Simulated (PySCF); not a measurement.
C₅H₇F.
Geometry (PBE0-D3(BJ)/def2-SVP, Å), atoms numbered from 1 in this order:
```
atom  x, y, z in Å
C1     2.0376   -0.1127   -0.2674
C2     0.7903    0.7003   -0.3663
C3    -0.4381    0.2212   -0.2219
C4    -1.3032   -0.9294    0.0888
C5    -1.8737    0.4489   -0.1730
F6    -2.4160    1.1339    0.8682
H7     1.8144   -1.1676   -0.0544
H8     2.6973    0.2702    0.5289
H9     2.6171   -0.0612   -1.2043
H10    0.9037    1.7729   -0.5661
H11   -1.3247   -1.2680    1.1318
H12   -1.4798   -1.7197   -0.6508
H13   -2.4364    0.6183   -1.0995
```

Linear response at CAM-B3LYP/def2-SVPD (PySCF, frozen core in the response, non-relativistic).

Static isotropic polarisability: 62.42 au (9.25 Å³), principal values 47.8, 56.7, 82.8 au.

Q: What is the polarisability at 1064 nm and at the sodium D line?

A: 63.01 au at 1064 nm (+0.9 %), 64.43 au at 589.3 nm (+3.2 %). The rise at 589.3 nm is 3.40 times that at 1064 nm; a pure ω² law gives 3.26. The lowest singlet lies at 193 nm, shorter than both wavelengths.

Q: What is the isotropic C6 coefficient between two such molecules, C6 = (3/π)∫α(iω)² dω?

A: 1597 au (Eh·bohr⁶) by a ten-point quadrature over imaginary frequencies, which is 954 eV·Å⁶ or 92.1 J·nm⁶/mol.

Q: Which effective excitation energy ω̄ makes London's formula C6 = (3/4)α²ω̄ exact here?

A: ω̄ = 4·C6/(3α²) = 0.547 Eh = 14.9 eV. A one-pole form α(ω) = α/(1 − ω²/ω̄²) fitted to the 1064 nm value gives 12.0 eV.

Q: What three-body coefficient follows from the one-pole estimate C9 = (3/4)·α·C6?

A: 74800 au. This is an estimate from the two numbers above, not a computed integral.

Q: The lowest 6 singlets have (eV, f): 6.44, 0.002; 6.73, 0.292; 7.04, 0.150; 7.24, 0.079; 7.81, 0.023; 8.11, 0.008. What share of the static polarisability do they carry in the sum over states α = Σ f/ω²?

A: 8.55 au, 13.7 % of α; the largest term, 4.78 au, is that of the state at 6.73 eV. Their oscillator strengths add up to 0.56. Higher states carry the rest.

Q: How many electrons N does the Slater–Kirkwood formula C6 = (3/4)·√N·α^(3/2) need to give this C6?

A: N = (4·C6/3)²/α³ = 18.6; the species has 46 electrons in all.

Q: What molar refraction at the D line follows from R = (4π/3)·N_A·α′, with α′ the polarisability volume?

A: α′ = 9.55 Å³ gives R = 24.08 cm³/mol, for isolated, non-vibrating species.

Q: What does −C6/R⁶ come to at R = 10 Å between centres?

A: -92 J/mol. This is the leading, orientation-averaged term; C8 and higher terms are left out.

Q: What n − 1 at the D line would an ideal gas of it have at 273.15 K and 1 atm (2.6868 × 10¹⁹ cm⁻³), by n − 1 = 2π·N·α′?

A: 16.12 × 10⁻⁴, a formal value whether or not that pressure can be reached.

The run took 18 s on one thread of an x86-64 server, shared host. This is the whole response run at CAM-B3LYP/def2-SVPD, SCF included.
